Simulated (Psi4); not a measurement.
# N2H (dinitrogen monohydride) at UCCSD/aug-cc-pVDZ (sweep point 4), part 2 of 2

Psi4 1.11.

### 3 The singlet anion at the same level

Input file job.inp:

```
memory 1600 MB

molecule {
  -1 1
  N      0.710530    -0.606720     0.326180
  N     -0.268660    -0.217710    -0.170100
  H     -0.441870     0.824430    -0.156080
  symmetry c1
}

set basis aug-cc-pVDZ
set puream true
set scf_type pk
set num_frozen_docc 2

e_tot = energy("ccsd")
```

Command:

```
$ psi4 job.inp job.out -n 1
```

job.out:

```text
Psi4 1.11 release

   => Loading Basis Set <=

    Name: AUG-CC-PVDZ
    Role: ORBITAL
    Keyword: BASIS

         ---------------------------------------------------------
                                   SCF
                              RHF Reference
                        1 Threads,   1525 MiB Core
         ---------------------------------------------------------

  ==> Geometry <==

    Molecular point group: c1
    Full point group: Cs

    Geometry (in Angstrom), charge = -1, multiplicity = 1:

       Center              X                  Y                   Z               Mass
    ------------   -----------------  -----------------  -----------------  -----------------
         N            0.572694111804    -0.238457488482    -0.000000000000    14.003074004430
         N           -0.524499599564     0.152185103070     0.000000000000    14.003074004430
         H           -0.669631433956     1.198698741178     0.000000000000     1.007825032230

  Running in c1 symmetry.

  Rotational constants: A =     22.24294  B =      1.57435  C =      1.47029 [cm^-1]
  Rotational constants: A = 666826.58938  B =  47197.89616  C =  44078.05721 [MHz]
  Nuclear repulsion =   27.719687010035415

  Charge       = -1
  Multiplicity = 1
  Electrons    = 16
  Nalpha       = 8
  Nbeta        = 8

  ==> Algorithm <==

  SCF Algorithm Type is PK.
  DIIS enabled.
  MOM disabled.
  Fractional occupation disabled.
  Guess Type is SAD.
  Energy threshold   = 1.00e-08
  Density threshold  = 1.00e-08
  Integral threshold = 1.00e-12

  ==> Primary Basis <==

  Basis Set: AUG-CC-PVDZ
    Blend: AUG-CC-PVDZ
    Number of shells: 23
    Number of basis functions: 55
    Number of Cartesian functions: 59
    Spherical Harmonics?: true
    Max angular momentum: 2

  ==> Integral Setup <==

  Using in-core PK algorithm.
   Calculation information:
      Number of atoms:                   3
      Number of AO shells:              23
      Number of primitives:             57
      Number of atomic orbitals:        59
      Number of basis functions:        55

      Integral cutoff                 1.00e-12
      Number of threads:                 1

  Performing in-core PK
  Using 2373140 doubles for integral storage.
  We computed 38226 shell quartets total.
  Whereas there are 38226 unique shell quartets.

  ==> DiskJK: Disk-Based J/K Matrices <==

    J tasked:                  Yes
    K tasked:                  Yes
    wK tasked:                  No
    Memory [MiB]:             1144
    Schwarz Cutoff:          1E-12

  Minimum eigenvalue in the overlap matrix is 2.0278883955E-04.
  Reciprocal condition number of the overlap matrix is 3.5789230377E-05.
    Using symmetric orthogonalization.

  ==> Pre-Iterations <==

  SCF Guess: Superposition of Atomic Densities via on-the-fly atomic UHF (no occupation information).

   -------------------------
    Irrep   Nso     Nmo
   -------------------------
     A         55      55
   -------------------------
    Total      55      55
   -------------------------

  ==> Iterations <==

                        Total Energy        Delta E     RMS |[F,P]|

   @RHF iter SAD:  -108.63818600047070   -1.08638e+02   0.00000e+00
   @RHF iter   1:  -109.25547674064923   -6.17291e-01   7.86172e-03 ADIIS/DIIS
   @RHF iter   2:  -109.33003915261500   -7.45624e-02   5.64658e-03 ADIIS/DIIS
   @RHF iter   3:  -109.37555991930202   -4.55208e-02   6.39666e-04 ADIIS/DIIS
   @RHF iter   4:  -109.37659836485143   -1.03845e-03   3.65017e-04 ADIIS/DIIS
   @RHF iter   5:  -109.37686032473223   -2.61960e-04   1.04727e-04 ADIIS/DIIS
   @RHF iter   6:  -109.37691351536654   -5.31906e-05   3.66467e-05 DIIS
   @RHF iter   7:  -109.37692381288399   -1.02975e-05   7.50749e-06 DIIS
   @RHF iter   8:  -109.37692461995380   -8.07070e-07   3.02814e-06 DIIS
   @RHF iter   9:  -109.37692483870264   -2.18749e-07   1.54392e-06 DIIS
   @RHF iter  10:  -109.37692492821482   -8.95122e-08   9.75535e-07 DIIS
   @RHF iter  11:  -109.37692497030338   -4.20886e-08   5.35317e-07 DIIS
   @RHF iter  12:  -109.37692498084924   -1.05459e-08   1.06866e-07 DIIS
   @RHF iter  13:  -109.37692498102879   -1.79554e-10   2.62729e-08 DIIS
   @RHF iter  14:  -109.37692498103493   -6.13909e-12   6.06272e-09 DIIS
  Energy and wave function converged.

  ==> Post-Iterations <==

    Orbital Energies [Eh]
    ---------------------

    Doubly Occupied:

       1A    -15.353159     2A    -15.299802     3A     -1.089032
       4A     -0.579202     5A     -0.352679     6A     -0.287204
       7A     -0.253921     8A      0.004186

    Virtual:

       9A      0.180647    10A      0.264013    11A      0.328384
      12A      0.330763    13A      0.341528    14A      0.358174
      15A      0.385309    16A      0.410567    17A      0.495421
      18A      0.516612    19A      0.550998    20A      0.609236
      21A      0.646468    22A      0.798943    23A      0.918414
      24A      0.940718    25A      0.971239    26A      0.986817
      27A      1.064342    28A      1.074853    29A      1.123295
      30A      1.172819    31A      1.214510    32A      1.242487
      33A      1.263276    34A      1.415214    35A      1.492077
      36A      1.541454    37A      1.581118    38A      1.676540
      39A      1.681978    40A      2.167164    41A      2.200839
      42A      2.325252    43A      2.478437    44A      2.515079
      45A      2.527058    46A      2.669155    47A      2.705159
      48A      2.823820    49A      3.019163    50A      3.187935
      51A      3.224952    52A      3.408044    53A      3.412733
      54A      3.614871    55A      3.807968

    Final Occupation by Irrep:
              A
    DOCC [     8 ]
    NA   [     8 ]
    NB   [     8 ]

  @RHF Final Energy:  -109.37692498103493

   => Energetics <=

    Nuclear Repulsion Energy =             27.7196870100354147
    One-Electron Energy =                -207.7715944718114542
    Two-Electron Energy =                  70.6749824807411073
    Total Energy =                       -109.3769249810349322

Computation Completed

Properties will be evaluated at   0.000000,   0.000000,   0.000000 [a0]

Properties computed using the SCF density matrix

 Multipole Moments:

 ------------------------------------------------------------------------------------
     Multipole            Electronic (a.u.)      Nuclear  (a.u.)        Total (a.u.)
 ------------------------------------------------------------------------------------

 L = 1.  Multiply by 2.5417464519 to convert [e a0] to [Debye]
 Dipole X            :          0.4120396           -0.6278990           -0.2158594
 Dipole Y            :         -0.8527531            1.1239941            0.2712410
 Dipole Z            :          0.0000000            0.0000000            0.0000000
 Magnitude           :                                                    0.3466511

 ------------------------------------------------------------------------------------

	total time  =          1 seconds =       0.02 minutes
 MINTS: Wrapper to libmints.

   Calculation information:
      Number of threads:                 1
      Number of atoms:                   3
      Number of AO shells:              23
      Number of SO shells:              23
      Number of primitives:             57
      Number of atomic orbitals:        59
      Number of basis functions:        55

      Number of irreps:                  1
      Integral cutoff                 1.00e-12
      Number of functions per irrep: [  55 ]

 OEINTS: Overlap, kinetic, potential, dipole, and quadrupole integrals
         stored in file 35.

      Computing two-electron integrals...done
      Computed 584494 non-zero two-electron integrals.
        Stored in file 33.

	Wfn Parameters:
	--------------------
	Wavefunction         = CCSD
	Number of irreps     = 1
	Number of MOs        = 55
	Number of active MOs = 53
	AO-Basis             = NONE
	Semicanonical        = false
	Reference            = RHF
	Print Level          = 1

	IRREP	# MOs	# FZDC	# DOCC	# SOCC	# VIRT	# FZVR
	-----	-----	------	------	------	------	------
	 A	   55	    2	    6	    0	    47	    0
	Transforming integrals...
	IWL integrals will be deleted.
	(OO|OO)...
	Presorting SO-basis two-electron integrals.
	Sorting File: SO Ints (nn|nn) nbuckets = 1
	Constructing frozen core operators
	Starting first half-transformation.
	Sorting half-transformed integrals.
	First half integral transformation complete.
	Starting second half-transformation.
	Two-electron integral transformation complete.
	(OO|OV)...
	Starting second half-transformation.
	Two-electron integral transformation complete.
	(OO|VV)...
	Starting second half-transformation.
	Two-electron integral transformation complete.
	(OV|OO)...
	Starting first half-transformation.
	Sorting half-transformed integrals.
	First half integral transformation complete.
	Starting second half-transformation.
	Two-electron integral transformation complete.
	(OV|OV)...
	Starting second half-transformation.
	Two-electron integral transformation complete.
	(OV|VV)...
	Starting second half-transformation.
	Two-electron integral transformation complete.
	(VV|OO)...
	Starting first half-transformation.
	Sorting half-transformed integrals.
	First half integral transformation complete.
	Starting second half-transformation.
	Two-electron integral transformation complete.
	(VV|OV)...
	Starting second half-transformation.
	Two-electron integral transformation complete.
	(VV|VV)...
	Starting second half-transformation.
	Two-electron integral transformation complete.
	Frozen core energy     =   -101.92889399941357

	Size of irrep 0 of <ab|cd> integrals:      4.880 (MW) /     39.037 (MB)
	Total:                                     4.880 (MW) /     39.037 (MB)

	Size of irrep 0 of <ia|bc> integrals:      0.623 (MW) /      4.984 (MB)
	Total:                                     0.623 (MW) /      4.984 (MB)

	Size of irrep 0 of tijab amplitudes:       0.080 (MW) /      0.636 (MB)
	Total:                                     0.080 (MW) /      0.636 (MB)

	Nuclear Rep. energy          =     27.71968701003541
	SCF energy                   =   -109.37692498103493
	One-electron energy          =    -65.21972834958137
	Two-electron energy          =     30.05201035792408
	Reference energy             =   -109.37692498103546

	total time  =          1 seconds =       0.02 minutes
            **************************
            *                        *
            *        CCENERGY        *
            *                        *
            **************************

    Nuclear Rep. energy (wfn)     =   27.719687010035415
    SCF energy          (wfn)     = -109.376924981034932
    Reference energy    (file100) = -109.376924981035458

    Input parameters:
    -----------------
    Wave function   =     CCSD
    Reference wfn   =     RHF
    Brueckner       =     No
    Memory (Mbytes) =     1600.0
    Maxiter         =     50
    R_Convergence   =     1.0e-07
    E_Convergence   =     1.0e-06
    Restart         =     Yes
    DIIS            =     Yes
    AO Basis        =     NONE
    ABCD            =     NEW
    Cache Level     =     2
    Cache Type      =     LOW
    Print Level     =     1
    Num. of threads =     1
    # Amps to Print =     10
    Print MP2 Amps? =     No
    Analyze T2 Amps =     No
    Print Pair Ener =     No
    Local CC        =     No
    SCS-MP2         =     False
    SCSN-MP2        =     False
    SCS-CCSD        =     False

MP2 correlation energy -0.3503710622753742
                Solving CC Amplitude Equations
                ------------------------------
  Iter             Energy              RMS        T1Diag      D1Diag    New D1Diag    D2Diag
  ----     ---------------------    ---------   ----------  ----------  ----------   --------
     0        -0.350371062275374    0.000e+00    0.000000    0.000000    0.000000    0.160431
     1        -0.347092236644230    8.261e-02    0.019377    0.055907    0.055907    0.159005
     2        -0.357544192590960    3.757e-02    0.019752    0.055185    0.055185    0.168933
     3        -0.361983919972430    2.855e-02    0.026191    0.077672    0.077672    0.175377
     4        -0.362656592468749    1.897e-02    0.032233    0.098776    0.098776    0.178311
     5        -0.362604001465895    1.817e-02    0.039802    0.126743    0.126743    0.181766
     6        -0.362814241060842    1.712e-02    0.045636    0.148224    0.148224    0.185542
     7        -0.363805904797519    1.608e-02    0.091072    0.310237    0.310237    0.222568
     8        -0.363799995407810    2.070e-02    0.090420    0.307935    0.307935    0.221713
     9        -0.364418258843927    2.120e-02    0.118213    0.405397    0.405397    0.262853
    10        -0.364425097381633    1.188e-02    0.121078    0.415398    0.415398    0.274005
    11        -0.364327222327226    3.039e-03    0.123059    0.422317    0.422317    0.275952
    12        -0.364380610547771    1.231e-03    0.123191    0.422770    0.422770    0.277049
    13        -0.364372113405808    9.536e-04    0.123218    0.422854    0.422854    0.276715
    14        -0.364395029205049    2.928e-04    0.123334    0.423256    0.423256    0.276823
    15        -0.364402006492386    1.351e-04    0.123393    0.423459    0.423459    0.276943
    16        -0.364400097392130    4.937e-05    0.123313    0.423179    0.423179    0.276822
    17        -0.364400456685537    4.547e-05    0.123356    0.423330    0.423330    0.276877
    18        -0.364400328934031    1.937e-05    0.123361    0.423346    0.423346    0.276890
    19        -0.364400488704187    1.007e-05    0.123373    0.423389    0.423389    0.276913
    20        -0.364400822871497    4.201e-06    0.123379    0.423409    0.423409    0.276924
    21        -0.364400845067990    1.957e-06    0.123377    0.423402    0.423402    0.276921
    22        -0.364400853364152    9.878e-07    0.123376    0.423399    0.423399    0.276919
    23        -0.364400844487560    3.741e-07    0.123375    0.423397    0.423397    0.276918
    24        -0.364400837259203    1.527e-07    0.123375    0.423396    0.423396    0.276918
    25        -0.364400836317877    9.560e-08    0.123375    0.423396    0.423396    0.276918

    Iterations converged.

    Largest TIA Amplitudes:
              5   0         0.4055510948
              5   7        -0.0815234759
              5   5        -0.0539965843
              5   2        -0.0501831947
              5  10        -0.0329952691
              4   8         0.0323828523
              4  25         0.0237354080
              4   3         0.0227724119
              5   1        -0.0190038851
              5  13         0.0152333192

    Largest TIjAb Amplitudes:
      5   5   0   0        -0.1568484049
      4   4   8   8        -0.0802712604
      5   5   0   6         0.0608782888
      5   5   6   0         0.0608782888
      5   5   0  10         0.0454398662
      5   5  10   0         0.0454398662
      5   5  10  10        -0.0387274040
      4   4   3   8        -0.0373923395
      4   4   8   3        -0.0373923395
      5   5   6   6        -0.0338495470

    SCF energy       (wfn)                    = -109.376924981034932
    Reference energy (file100)                = -109.376924981035458

    Opposite-spin MP2 correlation energy      =   -0.258282275732820
    Same-spin MP2 correlation energy          =   -0.092088786542554
    Singles MP2 correlation energy            =   -0.000000000000000
    MP2 correlation energy                    =   -0.350371062275374
      * MP2 total energy                      = -109.727296043310830

    Opposite-spin CCSD correlation energy     =   -0.283286370086231
    Same-spin CCSD correlation energy         =   -0.081114466231647
    Singles CCSD correlation energy           =    0.000000000000000
    CCSD correlation energy                   =   -0.364400836317877
      * CCSD total energy                     = -109.741325817353342

    Psi4 run time: 0:00:07.03
```

It took 8.7 s on 1 thread of Intel Xeon at 2.70GHz, shared host; peak memory 0.27 GiB.

### 4 Results

What follows sums up all 2 parts.

At UCCSD/aug-cc-pVDZ (sweep point 4), 2 core orbitals frozen:

```
                                                               quantity          value
                                              doublet N2H: total energy  -109.77260 Eh
doublet N2H: HOMO energy (Hartree–Fock orbitals) (highest over α and β)      -10.58 eV
 doublet N2H: LUMO energy (Hartree–Fock orbitals) (lowest over α and β)        0.98 eV
               doublet N2H: correlation energy (2 core orbitals frozen)     -325.8 mEh
                         doublet N2H: ⟨S²⟩ of the reference determinant          0.846
                                             doublet N2H: T1 diagnostic          0.056
                                            singlet anion: total energy  -109.74133 Eh
                     singlet anion: HOMO energy (Hartree–Fock orbitals)        0.11 eV
                     singlet anion: LUMO energy (Hartree–Fock orbitals)        4.92 eV
   singlet anion: HOMO–LUMO gap (to an unbound level, set by the basis)        4.80 eV
             singlet anion: correlation energy (2 core orbitals frozen)     -364.4 mEh
                                           singlet anion: T1 diagnostic          0.123
                      vertical electron affinity (to the singlet anion)      -0.851 eV
```

The anion lies 0.85 eV (19.6 kcal/mol) above the neutral: the electron isn't bound at this level, and such a value depends on the basis. The T1 diagnostic (doublet N2H) of 0.056 is above the customary mark for such species, so a single reference may not serve. The T1 diagnostic (singlet anion) of 0.123 is above the customary mark for such species, so a single reference may not serve. The HOMO (singlet anion) lies at positive energy, 0.11 eV: the electron is unbound at this level or held by a compact basis; values depend on the basis.
